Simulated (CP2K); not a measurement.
# BHClF (SMILES FBCl): PM3

Aim: the vertical electron affinity of BHClF at PM3, from 2 runs. 

The calculation is run with CP2K 2026.2.

3 further runs of the same task are left out: 1 that didn't finish, 2 set aside as unsound or not needed.

### 1 The system as given

The species is BHClF (4 atoms), meant as a singlet with charge 0. As SMILES, `FBCl`. The shape is that of a GFN2-xTB optimisation.

Bond lengths: F1–B2 1.316 Å, B2–Cl3 1.690 Å, B2–H4 1.172 Å. Angles: F1–B2–Cl3 118.3°, F1–B2–H4 118.3°, Cl3–B2–H4 123.4°.

### 2 A single-point energy at PM3

Input file molecule.xyz:

```xyz
4

F      1.216880     0.295260    -0.451310
B      0.063640    -0.063360     0.071170
Cl    -1.351000     0.578040    -0.593990
H      0.070480    -0.809940     0.974130
```

Input file molecule.inp:

```
&global
  project_name molecule
  run_type ENERGY
  print_level MEDIUM
&end global

&force_eval
  method Quickstep
  &dft
    &qs
      method PM3
      eps_default 1.0E-10
      &se
        &coulomb
          cutoff [angstrom] 50
          rc_range [angstrom] 0
        &end coulomb
        &exchange
          cutoff [angstrom] 50
          rc_range [angstrom] 0
        &end exchange
      &end se
    &end qs
    &poisson
      periodic NONE
      poisson_solver ANALYTIC
    &end poisson
    ! self-consistent field
    &scf
      scf_guess ATOMIC
      eps_scf 1.0E-06
      max_scf 80
      added_mos 2
      &diagonalization
        algorithm STANDARD
      &end diagonalization
      &mixing
        method DIRECT_P_MIXING
        alpha 0.4
      &end mixing
    &end scf
    ! extra output
    &print
      &moments
        periodic F
        reference COM
        max_moment 1
      &end moments
      &mo ON
        energies T
        occupation_numbers T
        ndigits 6
        &each
          qs_scf 0
        &end each
        add_last NUMERIC
      &end mo
      &hirshfeld OFF
      &end hirshfeld
    &end print
  &end dft
  ! structure
  &subsys
    ! box in angstrom
    &cell
      abc 14.6 13.4 13.6
      periodic NONE
    &end cell
    &topology
      coord_file_name molecule.xyz
      coord_file_format XYZ
      &center_coordinates
      &end center_coordinates
    &end topology
  &end subsys
&end force_eval
```

Started as:

```bash
$ OMP_NUM_THREADS=1 cp2k.psmp -i molecule.inp -o molecule.out
```

Standard output:

```text
CP2K| version string:                                       CP2K version 2026.2
[...]
 GLOBAL| Method name                                                        CP2K
[...]
 GLOBAL| Run type                                                         ENERGY
[...]
                             - Atoms:                                          4
[...]
                             - Spherical basis functions:                     13
[...]
 Number of electrons:                                                         18
[...]
     1 P_Mix/Diag. 0.40E+00    0.0     0.62751669       -28.2384786391 -2.82E+01
[...]
    17 DIIS/Diag.  0.19E-06    0.0     0.00000049       -30.6149295757 -2.56E-11
  *** SCF run converged in    17 steps ***
  Core-core repulsion energy [eV]:                            662.11314727905608
  Core Hamiltonian energy [eV]:                             -1361.86861908909168
  Two-electron integral energy [eV]:                         -266.63825723260743
  Electronic energy [eV]:                                   -1495.18774770539540
  Total energy [eV]:                                         -833.07460042633943
  Atomic reference energy [eV]:                               828.11540900560897
  Heat of formation [kcal/mol]:                              -114.36168002615206
[...]
 SE_DIPOLE| Moment [Debye]         -0.75820071       0.78863786      -0.89172010
 SE_DIPOLE| Derivative [a.u.]       0.00000000       0.00000000       0.00000000
 ENERGY| Total FORCE_EVAL ( QS ) energy [hartree]            -30.614929575719422
[...]
```

Run time: 0.26 s. Hardware: 1 thread of Arm Neoverse V1, shared host.

### 3 The doublet anion, same level

molecule.xyz is that of step 2.

Input file run.inp:

```
&FORCE_EVAL
    METHOD QUICKSTEP
    &DFT
        CHARGE -1
        MULTIPLICITY 2
        UNRESTRICTED_KOHN_SHAM T
        &QS
            METHOD PM3
            EPS_DEFAULT 1.0E-10
            &SE
                &COULOMB
                    CUTOFF [angstrom] 50
                    RC_RANGE [angstrom] 0
                &END COULOMB
                &EXCHANGE
                    CUTOFF [angstrom] 50
                    RC_RANGE [angstrom] 0
                &END EXCHANGE
            &END SE
        &END QS
        &POISSON
            PERIODIC NONE
            POISSON_SOLVER ANALYTIC
        &END POISSON
        ! SCF settings
        &SCF
            SCF_GUESS ATOMIC
            EPS_SCF 1.0E-06
            MAX_SCF 100
            ADDED_MOS 2
            &DIAGONALIZATION
                ALGORITHM STANDARD
            &END DIAGONALIZATION
            &MIXING
                METHOD DIRECT_P_MIXING
                ALPHA 0.4
            &END MIXING
        &END SCF
        &PRINT
            &MOMENTS
                PERIODIC F
                REFERENCE COM
                MAX_MOMENT 1
            &END MOMENTS
            &MO ON
                ENERGIES T
                OCCUPATION_NUMBERS T
                NDIGITS 6
                &EACH
                    QS_SCF 0
                &END EACH
                ADD_LAST NUMERIC
            &END MO
            &HIRSHFELD OFF
            &END HIRSHFELD
        &END PRINT
    &END DFT
    &SUBSYS
        &CELL
            ABC 14.6 13.4 13.6
            PERIODIC NONE
        &END CELL
        &TOPOLOGY
            COORD_FILE_NAME molecule.xyz
            COORD_FILE_FORMAT XYZ
            &CENTER_COORDINATES
            &END CENTER_COORDINATES
        &END TOPOLOGY
    &END SUBSYS
&END FORCE_EVAL
&GLOBAL
    PROJECT_NAME run
    RUN_TYPE ENERGY
    PRINT_LEVEL MEDIUM
&END GLOBAL
```

Started as:

```bash
$ OMP_NUM_THREADS=1 cp2k.psmp -i run.inp > run.out 2>&1
```

Standard output:

```text
CP2K| version string:                                       CP2K version 2026.2
[...]
 GLOBAL| Method name                                                        CP2K
[...]
 GLOBAL| Run type                                                         ENERGY
[...]
                             - Atoms:                                          4
[...]
                             - Spherical basis functions:                     13
[...]
 Number of electrons:                                                         10
[...]
     1 P_Mix/Diag. 0.40E+00    0.0     0.36863139       -28.5907058325 -2.86E+01
[...]
    16 DIIS/Diag.  0.26E-06    0.0     0.00000053       -30.6474914903 -1.44E-11
  *** SCF run converged in    16 steps ***
  Core-core repulsion energy [eV]:                            662.11314727905608
  Core Hamiltonian energy [eV]:                             -1390.62135652431175
  Two-electron integral energy [eV]:                         -210.90489187350730
  Electronic energy [eV]:                                   -1496.07380246106550
  Total energy [eV]:                                         -833.96065518200919
  Atomic reference energy [eV]:                               828.11540900560897
  Heat of formation [kcal/mol]:                              -134.79458971985343
[...]
 SE_DIPOLE| Moment [Debye]          0.80796056      -1.03252525       1.18507328
 SE_DIPOLE| Derivative [a.u.]       0.00000000       0.00000000       0.00000000
 ENERGY| Total FORCE_EVAL ( QS ) energy [hartree]            -30.647491490260066
[...]
```

Wall time 0.26 s (1 thread of Arm Neoverse V1, shared host).

### 4 Results

Level: PM3.

| quantity | value |
| --- | --- |
| singlet BHClF: total energy | -30.61493 Eh |
| singlet BHClF: dipole moment | 1.41 D |
| singlet BHClF: HOMO energy | -11.32 eV |
| singlet BHClF: LUMO energy | -0.62 eV |
| singlet BHClF: HOMO–LUMO gap | 10.70 eV |
| singlet BHClF: heat of formation | -114.4 kcal/mol |
| doublet anion: total energy | -30.64749 Eh |
| doublet anion: HOMO energy (highest over α and β) | -1.14 eV |
| doublet anion: LUMO energy (lowest over α and β) | 4.44 eV |
| doublet anion: heat of formation | -134.8 kcal/mol |
| vertical electron affinity (to the doublet anion) | 0.886 eV |

In words: At fixed nuclei the extra electron is bound by 0.89 eV (20.4 kcal/mol). A minimal valence basis can't be trusted even for the sign of an electron affinity.
